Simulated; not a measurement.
The input, for the program:

```yaml
crystal:
  periodic: [false, false, false]
  atoms:
    - {symbol: Be, position_ang: [0.000000, 0.000000, 1.052730]}
    - {symbol: Be, position_ang: [0.000000, 0.000000, -1.052730]}
    - {symbol: H, position_ang: [0.000000, 0.000000, 2.400248]}
    - {symbol: H, position_ang: [0.000000, 0.000000, -2.400248]}
basis:
  gaussian: {orbitals: 6-31G}
total_charge: 1
magnetization: {spin_polarized: false, initial_magnetization: 1}
correlation: {method: fic_nevpt4_sd, electrons: valence, active_space: {window: {electrons: 1, orbitals: 3}}}
accuracy: high
```

```sh
$ dft run in.yaml --threads 1 --pin off --events-out ev --progress --plain --max-ram 2393MiB
```

Task: Roughly how long does this take on 1 thread of Arm Neoverse V1, shared host, and how much host memory?

Result: 0.36 s wall and 0.07 GiB.

```
515 factors; integrals over basis functions are off by at most 2.2e-9 eV
mean field evaluation 1: about -816.6511 eV, gradient 7.0e0 eV
mean field evaluation 2: about -816.6426 eV, gradient 7.0e0 eV
mean field evaluation 4: about -817.6334 eV, gradient 1.2e0 eV
mean field evaluation 8: about -817.6656 eV, gradient 1.7e-3 eV
mean field -817.66559690 eV, -30.0486564524 hartree, gradient 8.4e-9 eV, S^2 0.750000; 0 other end points of the search recorded, 0 dependent functions left out
reference -817.66559690 eV, -30.0486564524 hartree; 5, 4 occupied and 17, 18 virtual orbitals, 515 factors
state -817.66559690 eV, -30.0486564524 hartree
state -817.66559690 eV, -30.0486564524 hartree; corrected -819.06815736 eV, -30.1001995988 hartree
WARN: 2 active orbitals are nearly empty or full. The corrections depend on them more than the energy does, and are more stable in an active space without them
Total energy: -819.06815736 eV, -30.1001995988 hartree
```

The active space holds one configuration alone, so it describes no static correlation.

Natural occupations: 1.0000 0.0000 0.0000.
